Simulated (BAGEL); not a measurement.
# AlCl (aluminium monochloride) at CASPT2(10,8)/6-31G(d) (density fitting with qzvpp-jkfit, spherical functions)

What is the vertical singlet–triplet gap of AlCl (aluminium monochloride) at CASPT2(10,8)/6-31G* (density fitting with qzvpp-jkfit, spherical functions)? 

The results are computed with BAGEL 1.2.2.

11 further runs of the same task are left out: 11 set aside as unsound or not needed.

## 1. The system as given

The species is AlCl (2 atoms), meant as a singlet with charge 0. As SMILES, `[Al][Cl]`. Geometry: the measured bond length.

Bond lengths: Al1–Cl2 2.130 Å.

## 2. A single-point energy at CASPT2(10,8)/6-31G(d) (density fitting with qzvpp-jkfit, spherical functions)

input.json reads:

```json
{ "bagel" : [

{
  "title" : "molecule",
  "basis" : "6-31gs.json",
  "df_basis" : "qzvpp-jkfit",
  "angstrom" : true,
  "geometry" : [
    { "atom" : "Al", "xyz" : [       0.000000,       0.000000,       0.000000 ] },
    { "atom" : "Cl", "xyz" : [       0.000000,       0.000000,       2.130113 ] }
  ]
},

{ "title" : "hf" },

{ "title" : "casscf", "nstate" : 1, "nact" : 8, "nclosed" : 10, "maxiter" : 200, "natocc" : true },

{ "title" : "print", "file" : "orbitals.molden", "orbitals" : true },

{ "title" : "smith", "method" : "caspt2", "ms" : true, "xms" : true, "sssr" : true, "shift" : 0.0, "ncore" : 10 }

]}
```

The basis set 6-31G* is read from a file made from the Basis Set Exchange's data (not shown).

Run with:

```bash
$ BAGEL_NUM_THREADS=1 BAGEL input.json > input.out
```

Output:

```text
* using 1 threads per process

  ===============================================================
  ===============================================================

  *** Geometry ***

  { "atom" : "Al", "xyz" : [      0.000000,      0.000000,      0.000000 ] },
  { "atom" : "Cl", "xyz" : [      0.000000,      0.000000,      4.025330 ] },

  Number of auxiliary basis functions:      256

  Since a DF basis is specified, we compute 2- and 3-index integrals:
    o Being stored without compression. Storage requirement is 0.003 GB

  Number of basis functions:       36
  Number of electrons      :       30

    * METHOD: MOLECULE                             0.05

  *** RHF ***

  === Nuclear Repulsion ===
    54.9023284483

      * DIIS with orbital gradients will be used.

  === RHF iteration (6-31gs.json) ===
      0       -701.40284388          0.01107857           0.01
      1       -701.44065693          0.00454342           0.01
      2       -701.44654164          0.00087998           0.01
      3       -701.44699504          0.00015415           0.01
      4       -701.44700706          0.00006012           0.01
      5       -701.44700861          0.00001227           0.01
      6       -701.44700867          0.00000190           0.01
      7       -701.44700867          0.00000019           0.01
      8       -701.44700867          0.00000006           0.01
      9       -701.44700867          0.00000001           0.01
     10       -701.44700867          0.00000000           0.01
    * SCF iteration converged.

    * Permanent dipole moment:
           (    0.000000,     0.000000,     0.675258) a.u.

    * METHOD: HF                                   0.12

  ---------------------------
      CASSCF calculation
  ---------------------------

    * nstate   :      1
    * nclosed  :     10
    * nact     :      8
    * nvirt    :     18
  === CASSCF iteration (6-31gs.json) ===

    * Using the second-order algorithm

      0  0      -701.46236625     1.98e-03      0.03

      1  0      -701.48179620     9.60e-04      0.07

      2  0      -701.48537782     4.88e-04      0.07

      3  0      -701.48652448     4.34e-04      0.07

      4  0      -701.48729820     2.33e-04      0.07

      5  0      -701.48760747     1.63e-04      0.07

      6  0      -701.48784057     1.87e-04      0.07

      7  0      -701.48808039     1.94e-04      0.07

      8  0      -701.48828135     1.72e-04      0.07

      9  0      -701.48840474     1.34e-04      0.07

     10  0      -701.48846228     9.43e-05      0.07

     11  0      -701.48848456     6.13e-05      0.07

     12  0      -701.48849231     3.75e-05      0.07

     13  0      -701.48849484     2.20e-05      0.07

     14  0      -701.48849564     1.26e-05      0.07

     15  0      -701.48849589     7.13e-06      0.07

     16  0      -701.48849597     3.98e-06      0.07

     17  0      -701.48849599     2.21e-06      0.07

     18  0      -701.48849600     1.23e-06      0.07

     19  0      -701.48849600     6.78e-07      0.07

     20  0      -701.48849600     3.74e-07      0.07

     21  0      -701.48849600     2.07e-07      0.07

     22  0      -701.48849600     1.14e-07      0.07

     23  0      -701.48849600     6.29e-08      0.07

     24  0      -701.48849600     3.47e-08      0.06

     25  0      -701.48849600     1.91e-08      0.06

     26  0      -701.48849600     1.05e-08      0.06

     27  0      -701.48849600     5.81e-09      0.06

    * Second-order optimization converged. *

     guess   0:   closed 11111...             open ........

  === FCI iteration ===

      0  0      -701.44632441     3.42e-03      0.00
      1  0      -701.48671690     9.67e-04      0.00
      2  0      -701.48837144     2.70e-04      0.00
      3  0      -701.48848898     5.99e-05      0.00
      4  0      -701.48849565     1.39e-05      0.00
      5  0      -701.48849597     3.92e-06      0.00
      6  0      -701.48849600     8.40e-07      0.00
      7  0      -701.48849600     1.46e-07      0.00
      8  0      -701.48849600     2.41e-08      0.00
      9  0      -701.48849600     4.47e-09      0.00
     10  0      -701.48849600     8.17e-10      0.00
     11  0      -701.48849600     1.54e-10      0.00
     12  0 *    -701.48849600     2.75e-11      0.00

     * ci vector, state   0, <S^2> = 0.0000
       22222...     0.9672015177
       2222.2..    -0.1657696917
       2222..2.    -0.1657696917
       222.2..2    -0.0647678427

    * METHOD: CASSCF                               1.89

    * METHOD: PRINT                                0.00

  === SMITH program ===

    * freezing 10 orbitals

    * Approximate memory requirement for SMITH calulation per MPI process:
      o Storage requirement for T-amplitude, lambda, and residual is 0.00 GB
      o Storage requirement for MO integrals is 0.00 GB
    * Calculating and saving rdm4f

    * Zeroth order energy : state  0       -5.6849975424

    * CASPT2 iteration is performed using redundant basis

      ---- iteration ----

        0    -0.13627995     0.00829685      0.10
        1    -0.13699008     0.00087868      0.10
        2    -0.13700694     0.00008956      0.10
        3    -0.13700717     0.00001709      0.10
        4    -0.13700718     0.00000188      0.10
        5    -0.13700718     0.00000032      0.10

      -------------------

    * CASPT2 energy : state  0     -701.6255031771
        reference weight              0.9485882712

    * METHOD: SMITH                                1.58

  ===============================================================
```

Run time: 3.9 s. Hardware: 1 thread of Arm Neoverse V2, shared host; peak memory 0.2 GiB.

## 3. The triplet, same level

input.json reads:

```json
{ "bagel": [

{
  "title": "molecule",
  "basis": "6-31gs.json",
  "df_basis": "qzvpp-jkfit",
  "angstrom": "true",
  "geometry": [
    { "atom": "Al", "xyz": [    0.000000,    0.000000,    0.000000 ] },
    { "atom": "Cl", "xyz": [    0.000000,    0.000000,    2.130113 ] }
  ]
},
{
  "title": "hf"
},
{
  "title": "casscf",
  "nstate": 1,
  "nact": 8,
  "nclosed": 10,
  "nspin": 2,
  "maxiter": 200,
  "natocc": "true"
},
{
  "title": "print",
  "file": "orbitals.molden",
  "orbitals": "true"
},
{
  "title": "smith",
  "method": "caspt2",
  "ms": "true",
  "xms": "true",
  "sssr": "true",
  "shift": 0.0,
  "ncore": 10
}

]}
```

The basis set 6-31G* is read from a file made from the Basis Set Exchange's data (not shown).

Run with:

```bash
$ BAGEL_NUM_THREADS=1 BAGEL input.json > input.out
```

Output:

```text
* using 1 threads per process

  ===============================================================
  ===============================================================

  *** Geometry ***

  { "atom" : "Al", "xyz" : [      0.000000,      0.000000,      0.000000 ] },
  { "atom" : "Cl", "xyz" : [      0.000000,      0.000000,      4.025330 ] },

  Number of auxiliary basis functions:      256

  Since a DF basis is specified, we compute 2- and 3-index integrals:
    o Being stored without compression. Storage requirement is 0.003 GB

  Number of basis functions:       36
  Number of electrons      :       30

    * METHOD: MOLECULE                             0.05

  *** RHF ***

  === Nuclear Repulsion ===
    54.9023284483

      * DIIS with orbital gradients will be used.

  === RHF iteration (6-31gs.json) ===
      0       -701.40284388          0.01107857           0.01
      1       -701.44065693          0.00454342           0.01
      2       -701.44654164          0.00087998           0.01
      3       -701.44699504          0.00015415           0.01
      4       -701.44700706          0.00006012           0.01
      5       -701.44700861          0.00001227           0.01
      6       -701.44700867          0.00000190           0.01
      7       -701.44700867          0.00000019           0.01
      8       -701.44700867          0.00000006           0.01
      9       -701.44700867          0.00000001           0.01
     10       -701.44700867          0.00000000           0.01
    * SCF iteration converged.

    * Permanent dipole moment:
           (    0.000000,     0.000000,     0.675258) a.u.

    * METHOD: HF                                   0.13

  ---------------------------
      CASSCF calculation
  ---------------------------

    * nstate   :      1
    * nclosed  :     10
    * nact     :      8
    * nvirt    :     18
  === CASSCF iteration (6-31gs.json) ===

    * Using the second-order algorithm

      0  0      -701.34682345     1.02e-02      0.02

      1  0      -701.37294235     9.60e-04      0.07

      2  0      -701.38853848     1.11e-03      0.06

      3  0      -701.39079529     4.45e-04      0.07

      4  0      -701.39222380     5.92e-04      0.06

      5  0      -701.39391004     6.53e-04      0.06

      6  0      -701.39494740     5.75e-04      0.06

      7  0      -701.39530468     3.94e-04      0.06

      8  0      -701.39540143     2.27e-04      0.07

      9  0      -701.39542681     1.19e-04      0.07

     10  0      -701.39543381     6.08e-05      0.06

     11  0      -701.39543586     3.12e-05      0.06

     12  0      -701.39543650     1.64e-05      0.06

     13  0      -701.39543671     8.80e-06      0.06

     14  0      -701.39543678     4.82e-06      0.06

     15  0      -701.39543680     2.69e-06      0.06

     16  0      -701.39543681     1.52e-06      0.06

     17  0      -701.39543681     8.62e-07      0.06

     18  0      -701.39543681     4.93e-07      0.06

     19  0      -701.39543681     2.83e-07      0.06

     20  0      -701.39543681     1.63e-07      0.06

     21  0      -701.39543681     9.42e-08      0.06

     22  0      -701.39543681     5.45e-08      0.06

     23  0      -701.39543681     3.15e-08      0.06

     24  0      -701.39543681     1.83e-08      0.06

     25  0      -701.39543681     1.06e-08      0.06

     26  0      -701.39543681     6.12e-09      0.05

    * Second-order optimization converged. *

     guess   0:   closed 1111....             open ....11..

  === FCI iteration ===

      0  0      -701.36582611     5.45e-03      0.00
      1  0      -701.39475345     9.40e-04      0.00
      2  0      -701.39539715     2.09e-04      0.00
      3  0      -701.39543442     4.51e-05      0.00
      4  0      -701.39543664     1.30e-05      0.00
      5  0      -701.39543680     3.07e-06      0.00
      6  0      -701.39543681     8.36e-07      0.00
      7  0      -701.39543681     2.03e-07      0.00
      8  0      -701.39543681     3.72e-08      0.00
      9  0      -701.39543681     9.63e-09      0.00
     10  0      -701.39543681     2.43e-09      0.00
     11  0      -701.39543681     4.24e-10      0.00
     12  0 *    -701.39543681     8.25e-11      0.00

     * ci vector, state   0, <S^2> = 2.0000
       2222aa..     0.9922147189
       222.aa2.    -0.0584115953

    * METHOD: CASSCF                               1.67

    * METHOD: PRINT                                0.00

  === SMITH program ===

    * freezing 10 orbitals

    * Approximate memory requirement for SMITH calulation per MPI process:
      o Storage requirement for T-amplitude, lambda, and residual is 0.00 GB
      o Storage requirement for MO integrals is 0.00 GB
    * Calculating and saving rdm4f

    * Zeroth order energy : state  0       -5.3416080949

    * CASPT2 iteration is performed using redundant basis

      ---- iteration ----

        0    -0.12088438     0.00949882      0.06
        1    -0.12212429     0.00145173      0.06
        2    -0.12217204     0.00018974      0.06
        3    -0.12217338     0.00004908      0.06
        4    -0.12217349     0.00000818      0.06
        5    -0.12217349     0.00000184      0.06
        6    -0.12217349     0.00000036      0.06

      -------------------

    * CASPT2 energy : state  0     -701.5176103024
        reference weight              0.9520757045

    * METHOD: SMITH                                1.31

  ===============================================================
```

Run time: 3.6 s. Hardware: 1 thread of Arm Neoverse V2, shared host; peak memory 0.15 GiB.

## 4. Summary of results

At CASPT2(10,8)/6-31G* (density fitting with qzvpp-jkfit, spherical functions), 10 core orbitals frozen:

```
                                        quantity          value
                           singlet: total energy  -701.62550 Eh
                           triplet: total energy  -701.51761 Eh
vertical energy of the triplet above the singlet       2.936 eV
```

At this shape the triplet lies 2.94 eV (68 kcal/mol) above the singlet.
